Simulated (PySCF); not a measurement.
A mixed set of molecules.

All values: CAM-B3LYP/def2-SVPD (PySCF) at GFN2-xTB geometries, gas phase, one conformer each. Core orbitals are frozen in the response; Δα² is half the sum of the squared differences of the principal polarisabilities.

Question: Rank by dipole moment, highest first.
A. `[CH3:1][O:2][CH:3]=[O:4]` with C1–O2–C3–O4 0° (methyl formate)
B. `[F:1][C:2]([F:3])([F:4])[CH2:5][S:6][SiH2:7][SiH3:8]` with C2–C5–S6–Si7 73°, C5–S6–Si7–Si8 159°
C. 2-chloropropionitrile (`C[C@@H](Cl)C#N`)
D. `[CH3:1][O:2]/[CH:3]=[P:4]/[C:5]([CH3:6])=[O:7]` with C1–O2–C3–P4 180°, C3–P4–C5–C6 180°
E. `[CH:1]#[C:2][P@:3](=[O:4])([OH:5])[CH2:6][CH3:7]` with C2–P3–O5–H 114°, C2–P3–C6–C7 55°
F. `[O:1]=[N+:2]([O-:3])[OH:4]` with O1–N2–O4–H 0°

Answer: C (3.74 D), E (3.21 D), F (2.50 D), B (2.31 D), A (2.10 D), D (1.47 D).

Question: Rank by HOMO energy, lowest first.
A. `COC=O` (C2H4O2)
B. `CCCF` (C3H7F)
C. `[N+](O)([O-])=O` (HNO3)
D. `C[C@@H](Cl)C#N` (C3H4ClN)
E. `C#C[P@](=O)(O)CC` (C4H7O2P)
F. `FC(F)(F)CS[SiH2][SiH3]` (C2H7F3SSi2)

Answer: C (-11.21 eV), B (-10.80 eV), D (-10.64 eV), A (-9.97 eV), E (-9.69 eV), F (-8.59 eV).

Question: Rank by polarisability anisotropy Δα, highest first.
A. `C#CC#C/C=C/C(F)(F)F`
B. `[CH:1]#[C:2][P@:3](=[O:4])([OH:5])[CH2:6][CH3:7]` with C2–P3–O5–H 114°, C2–P3–C6–C7 55°
C. `[CH3:1][O:2]/[CH:3]=[P:4]/[C:5]([CH3:6])=[O:7]` with C1–O2–C3–P4 180°, C3–P4–C5–C6 180°
D. `[O:1]=[C:2]1[CH2:3][SiH2:4][SiH2:5][SiH2:6]1` with O1–C2–C3–Si4 111°, C2–C3–Si4–Si5 41°, C3–Si4–Si5–Si6 -11°, Si4–Si5–Si6–C2 -12°
E. `[CH3:1][CH2:2][CH2:3][F:4]` with C1–C2–C3–F4 180° (1-fluoropropane)
F. `[F:1][C:2]([F:3])([F:4])[CH2:5][S:6][SiH2:7][SiH3:8]` with C2–C5–S6–Si7 73°, C5–S6–Si7–Si8 159°

Answer: A (18.30 Å³), C (9.05 Å³), F (6.47 Å³), D (4.37 Å³), B (3.24 Å³), E (0.94 Å³).

All values together:

```tsv
SMILES	formula	μ (D)	HOMO (eV)	LUMO (eV)	α (Å³)	Δα (Å³)	electrons	α per electron (Å³)
CO/C=P/C(C)=O	C4H7O2P	1.47	-7.85	-0.78	13.10	9.05	62	0.211
C#C[P@](=O)(O)CC	C4H7O2P	3.21	-9.69	0.64	10.92	3.24	62	0.176
O=C1C(CCl)=C[C@@H]1CCl	C6H6Cl2O	3.73	-9.04	-0.86	14.46	4.09	84	0.172
C[C@@H](Cl)C#N	C3H4ClN	3.74	-10.64	0.13	7.96	2.56	46	0.173
O=C1C[SiH2][SiH2][SiH2]1	C2H8OSi3	3.06	-8.07	-0.36	16.07	4.37	70	0.230
CCCF	C3H7F	2.03	-10.80	1.36	5.90	0.94	34	0.174
COC=O	C2H4O2	2.10	-9.97	1.18	4.94	1.83	32	0.154
O=[N+]([O-])O	HNO3	2.50	-11.21	-0.92	3.73	2.04	32	0.116
FC(F)(F)CS[SiH2][SiH3]	C2H7F3SSi2	2.31	-8.59	0.31	15.55	6.47	90	0.173
C#CC#C/C=C/C(F)(F)F	C7H3F3	2.76	-8.68	-1.37	14.70	18.30	72	0.204
```

Conformers: `[CH3:1][O:2]/[CH:3]=[P:4]/[C:5]([CH3:6])=[O:7]` with C1–O2–C3–P4 180°, C3–P4–C5–C6 180°; `[CH:1]#[C:2][P@:3](=[O:4])([OH:5])[CH2:6][CH3:7]` with C2–P3–O5–H 114°, C2–P3–C6–C7 55°; `[O:1]=[C:2]1[C:3]([CH2:4][Cl:5])=[CH:6][C@@H:7]1[CH2:8][Cl:9]` with C2–C3–C4–Cl5 92°, C6–C7–C8–Cl9 -47°; `[O:1]=[C:2]1[CH2:3][SiH2:4][SiH2:5][SiH2:6]1` with O1–C2–C3–Si4 111°, C2–C3–Si4–Si5 41°, C3–Si4–Si5–Si6 -11°, Si4–Si5–Si6–C2 -12°; `[CH3:1][CH2:2][CH2:3][F:4]` with C1–C2–C3–F4 180°; `[CH3:1][O:2][CH:3]=[O:4]` with C1–O2–C3–O4 0°; `[O:1]=[N+:2]([O-:3])[OH:4]` with O1–N2–O4–H 0°; `[F:1][C:2]([F:3])([F:4])[CH2:5][S:6][SiH2:7][SiH3:8]` with C2–C5–S6–Si7 73°, C5–S6–Si7–Si8 159°.

How closely does the mean polarisability follow the number of electrons in this set?

The correlation coefficient is 0.95; α per electron runs from 0.116 to 0.230 Å³.

Run times: 10 timed runs behind this (TDDFT CAM-B3LYP/def2-SVPD; inputs of 5 to 15 atoms) took 6.1 s to 2.1 min of wall time each (median 41 s), on one thread of Arm Neoverse N1 (where recorded). Some hosts were shared with other jobs.
